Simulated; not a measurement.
Born–Oppenheimer molecular dynamics of F2H2Si (5 atoms, charge 0, multiplicity 1). It starts from a relaxed structure.

Computed with an electronic-structure code, RKS PBE-D4/def2-SVP.

* ensemble: NVE (velocity Verlet)
* time step: 0.5 fs
* steps asked: 250
* starting velocities drawn for: 500 K
* seed: 720431

Frames 2.5 fs apart, positions in Å.

Velocities at 0 fs (Å/ps):

```
Si 1.86 1.63 0.64
H 0.66 4.93 -24.63
F -8.31 2.06 0.86
F 5.29 -3.79 0.53
H 4.28 -17.54 -19.36
```

```xyz
5
Properties=species:S:1:pos:R:3 time_fs=0 energy_less_start_eV=0.000 T=500
Si -0.012 -0.021 0.018
H 0.022 0.037 1.510
F 1.518 -0.003 -0.534
F -0.761 1.313 -0.535
H -0.704 -1.220 -0.544
5
Properties=species:S:1:pos:R:3 time_fs=2.5 energy_less_start_eV=0.059 T=348
Si -0.008 -0.018 0.019
H 0.023 0.050 1.459
F 1.498 0.002 -0.532
F -0.748 1.304 -0.533
H -0.690 -1.257 -0.588
5
Properties=species:S:1:pos:R:3 time_fs=5 energy_less_start_eV=0.099 T=247
Si -0.005 -0.016 0.018
H 0.024 0.061 1.464
F 1.480 0.008 -0.531
F -0.736 1.296 -0.533
H -0.663 -1.262 -0.612
5
Properties=species:S:1:pos:R:3 time_fs=7.5 energy_less_start_eV=0.102 T=238
Si -0.005 -0.018 0.017
H 0.022 0.069 1.518
F 1.467 0.013 -0.531
F -0.725 1.290 -0.533
H -0.626 -1.233 -0.610
5
Properties=species:S:1:pos:R:3 time_fs=10 energy_less_start_eV=0.157 T=96
Si -0.007 -0.021 0.017
H 0.017 0.070 1.565
F 1.462 0.018 -0.534
F -0.717 1.288 -0.535
H -0.598 -1.200 -0.594
5
Properties=species:S:1:pos:R:3 time_fs=12.5 energy_less_start_eV=0.136 T=151
Si -0.011 -0.026 0.022
H 0.008 0.060 1.564
F 1.463 0.024 -0.538
F -0.712 1.290 -0.538
H -0.602 -1.202 -0.583
5
Properties=species:S:1:pos:R:3 time_fs=15 energy_less_start_eV=0.057 T=354
Si -0.017 -0.031 0.030
H -0.005 0.043 1.520
F 1.471 0.030 -0.544
F -0.709 1.295 -0.542
H -0.638 -1.244 -0.581
5
Properties=species:S:1:pos:R:3 time_fs=17.5 energy_less_start_eV=0.073 T=312
Si -0.023 -0.037 0.038
H -0.018 0.021 1.479
F 1.482 0.035 -0.550
F -0.708 1.302 -0.547
H -0.685 -1.286 -0.570
5
Properties=species:S:1:pos:R:3 time_fs=20 energy_less_start_eV=0.072 T=316
Si -0.029 -0.045 0.044
H -0.030 -0.001 1.493
F 1.496 0.040 -0.556
F -0.709 1.310 -0.552
H -0.721 -1.296 -0.539
5
Properties=species:S:1:pos:R:3 time_fs=22.5 energy_less_start_eV=0.063 T=338
Si -0.035 -0.053 0.047
H -0.038 -0.019 1.553
F 1.508 0.044 -0.561
F -0.711 1.319 -0.556
H -0.739 -1.268 -0.492
5
Properties=species:S:1:pos:R:3 time_fs=25 energy_less_start_eV=0.141 T=137
Si -0.040 -0.060 0.048
H -0.040 -0.033 1.601
F 1.518 0.047 -0.564
F -0.714 1.325 -0.559
H -0.750 -1.231 -0.447
5
Properties=species:S:1:pos:R:3 time_fs=27.5 energy_less_start_eV=0.169 T=65
Si -0.042 -0.064 0.049
H -0.035 -0.041 1.597
F 1.523 0.048 -0.566
F -0.716 1.329 -0.561
H -0.774 -1.224 -0.425
```

Of the whole run (125 fs, mean temperature of the second half 245 K): The conserved energy stayed within 0.16 meV per atom of its start (net change 0.1 meV per atom), so the integration is sound. Over the second half the temperature averaged 0.49 of the 500 K drawn at the start: a run that starts near a minimum puts about half its kinetic energy into the potential. A run of 0.12 ps of so small a system gives no equilibrium averages.

The run took 4.4 min on 1 thread of Arm Neoverse V1 (shared host), peak memory 0.092 GiB.
